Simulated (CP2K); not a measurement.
**AM1 run of CF+ (SMILES [C+]F)**

Aim: the vertical ionisation energy of CF+ at AM1, from 2 runs. 

The calculation is run with CP2K 2026.2.

5 further runs of the same task are left out: 2 that didn't finish, 3 set aside as unsound or not needed.

### 1 The structure to begin with

The species is CF+ (2 atoms), meant as a singlet with charge +1. SMILES: `[C+]F`. Geometry: relaxed at PBE0-D4/def2-TZVP.

Bond lengths: C1–F2 1.153 Å.

### 2 A single-point energy at AM1

molecule.xyz reads:

```xyz
2

C      0.492270    -0.160830     0.253170
F     -0.492270     0.160830    -0.253170
```

mol.inp reads:

```
&FORCE_EVAL
  METHOD QUICKSTEP
  &DFT
    CHARGE 1
    MULTIPLICITY 1
    &QS
      METHOD AM1
      EPS_DEFAULT 1.0E-10
      &SE
        &COULOMB
          CUTOFF [angstrom] 50
          RC_RANGE [angstrom] 0
        &END
        &EXCHANGE
          CUTOFF [angstrom] 50
          RC_RANGE [angstrom] 0
        &END
      &END
    &END
    &POISSON
      PERIODIC NONE
      POISSON_SOLVER ANALYTIC
    &END
    &SCF
      SCF_GUESS ATOMIC
      EPS_SCF 1.0E-07
      MAX_SCF 80
      ADDED_MOS 2
      &DIAGONALIZATION
        ALGORITHM STANDARD
      &END
      &MIXING
        METHOD DIRECT_P_MIXING
        ALPHA 0.4
      &END
    &END
    &PRINT
      &MOMENTS
        PERIODIC F
        REFERENCE COM
        MAX_MOMENT 1
      &END
      &MO ON
        ENERGIES T
        OCCUPATION_NUMBERS T
        NDIGITS 6
        &EACH
          QS_SCF 0
        &END
        ADD_LAST NUMERIC
      &END
      &HIRSHFELD OFF
      &END
    &END
  &END
  # structure
  &SUBSYS
    &CELL
      ABC [angstrom] 17 16.3 16.5
      PERIODIC NONE
    &END
    &TOPOLOGY
      COORD_FILE_NAME molecule.xyz
      COORD_FILE_FORMAT XYZ
      &CENTER_COORDINATES
      &END
    &END
  &END
&END

&GLOBAL
  PROJECT mol
  RUN_TYPE ENERGY
  PRINT_LEVEL MEDIUM
&END
```

Command:

```sh
$ OMP_NUM_THREADS=1 cp2k.psmp mol.inp > mol.out
```

What it wrote:

```text
CP2K| version string:                                       CP2K version 2026.2
[...]
 GLOBAL| Method name                                                        CP2K
[...]
 GLOBAL| Run type                                                         ENERGY
[...]
                             - Atoms:                                          2
[...]
                             - Spherical basis functions:                      8
[...]
 Number of electrons:                                                         10
[...]
     1 P_Mix/Diag. 0.40E+00    0.0     1.05730604       -19.5521710113 -1.96E+01
[...]
    13 DIIS/Diag.  0.67E-08    0.0     2.5990E-09       -22.0677671291 -2.06E-13
  *** SCF run converged in    13 steps ***
  Core-core repulsion energy [eV]:                            280.27508014968561
  Core Hamiltonian energy [eV]:                              -956.72903526244079
  Two-electron integral energy [eV]:                          151.91894580907967
  Electronic energy [eV]:                                    -880.76956235790101
  Total energy [eV]:                                         -600.49448220821535
  Atomic reference energy [eV]:                               611.33601605051945
  Heat of formation [kcal/mol]:                               250.01172954998756
[...]
 SE_DIPOLE| Moment [Debye]         -1.06896249       0.34924175      -0.54975772
 SE_DIPOLE| Derivative [a.u.]       0.00000000       0.00000000       0.00000000
 ENERGY| Total FORCE_EVAL ( QS ) energy [hartree]            -22.067767129143363
[...]
```

Run time: 1.2 s. Hardware: 1 thread of Intel Xeon at 2.70GHz, shared host; peak memory 0.19 GiB.

### 3 Doublet [CF]2+ at the same level

molecule.xyz is that of step 2.

molecule.inp reads:

```
&FORCE_EVAL
    METHOD QS
    &DFT
        CHARGE 2
        MULTIPLICITY 2
        UKS T
        &QS
            METHOD AM1
            EPS_DEFAULT 1.0E-10
            &SE
                &COULOMB
                    CUTOFF [angstrom] 50
                    RC_RANGE [angstrom] 0
                &END COULOMB
                &EXCHANGE
                    CUTOFF [angstrom] 50
                    RC_RANGE [angstrom] 0
                &END EXCHANGE
            &END SE
        &END QS
        &POISSON
            PERIODIC NONE
            POISSON_SOLVER ANALYTIC
        &END POISSON
        &SCF
            SCF_GUESS ATOMIC
            EPS_SCF 1.0E-07
            MAX_SCF 80
            ADDED_MOS 2
            &DIAGONALIZATION
                ALGORITHM STANDARD
            &END DIAGONALIZATION
            &MIXING
                METHOD DIRECT_P_MIXING
                ALPHA 0.4
            &END MIXING
        &END SCF
        &PRINT
            &MOMENTS
                PERIODIC F
                REFERENCE COM
                MAX_MOMENT 1
            &END MOMENTS
            &MO ON
                ENERGIES T
                OCCUPATION_NUMBERS T
                NDIGITS 6
                &EACH
                    QS_SCF 0
                &END EACH
                ADD_LAST NUMERIC
            &END MO
            &HIRSHFELD OFF
            &END HIRSHFELD
        &END PRINT
    &END DFT
    &SUBSYS
        &CELL
            ABC 17 16.3 16.5
            PERIODIC NONE
        &END CELL
        &TOPOLOGY
            COORD_FILE_NAME molecule.xyz
            COORD_FILE_FORMAT XYZ
            &CENTER_COORDINATES
            &END CENTER_COORDINATES
        &END TOPOLOGY
    &END SUBSYS
&END FORCE_EVAL

&GLOBAL
    PROJECT molecule
    RUN_TYPE ENERGY
    PRINT_LEVEL MEDIUM
&END GLOBAL
```

Command:

```sh
$ OMP_NUM_THREADS=1 cp2k.psmp -i molecule.inp -o molecule.out
```

What it wrote:

```text
CP2K| version string:                                       CP2K version 2026.2
[...]
 GLOBAL| Method name                                                        CP2K
[...]
 GLOBAL| Run type                                                         ENERGY
[...]
                             - Atoms:                                          2
[...]
                             - Spherical basis functions:                      8
[...]
 Number of electrons:                                                          5
[...]
     1 P_Mix/Diag. 0.40E+00    0.0     0.62023857       -18.4445118175 -1.84E+01
[...]
    18 DIIS/Diag.  0.16E-06    0.0     0.00000005       -21.2266195528 -2.27E-13
  *** SCF run converged in    18 steps ***
  Core-core repulsion energy [eV]:                            280.27508014968561
  Core Hamiltonian energy [eV]:                              -890.97454849656469
  Two-electron integral energy [eV]:                           66.18755143981782
  Electronic energy [eV]:                                    -857.88077277665570
  Total energy [eV]:                                         -577.60569262697004
  Atomic reference energy [eV]:                               611.33601605051945
  Heat of formation [kcal/mol]:                               777.83979832228533
[...]
 SE_DIPOLE| Moment [Debye]         -3.54466848       1.15808201      -1.82299088
 SE_DIPOLE| Derivative [a.u.]       0.00000000       0.00000000       0.00000000
 ENERGY| Total FORCE_EVAL ( QS ) energy [hartree]            -21.226619552750240
[...]
```

It took 1.2 s on 1 thread of Intel Xeon at 2.70GHz, shared host; peak memory 0.19 GiB.

### 4 Outcome

At AM1:

| quantity | value |
| --- | --- |
| singlet CF+: total energy | -22.06777 Eh |
| singlet CF+: HOMO energy | -23.00 eV |
| singlet CF+: LUMO energy | -8.75 eV |
| singlet CF+: HOMO–LUMO gap | 14.25 eV |
| singlet CF+: heat of formation | 250.0 kcal/mol |
| doublet [CF]2+: total energy | -21.22662 Eh |
| doublet [CF]2+: HOMO energy (highest over α and β) | -34.52 eV |
| doublet [CF]2+: LUMO energy (lowest over α and β) | -22.78 eV |
| doublet [CF]2+: heat of formation | 777.8 kcal/mol |
| vertical ionisation energy (to the doublet dication) | 22.889 eV |

In words: Removing an electron at fixed nuclei costs 22.89 eV (528 kcal/mol).
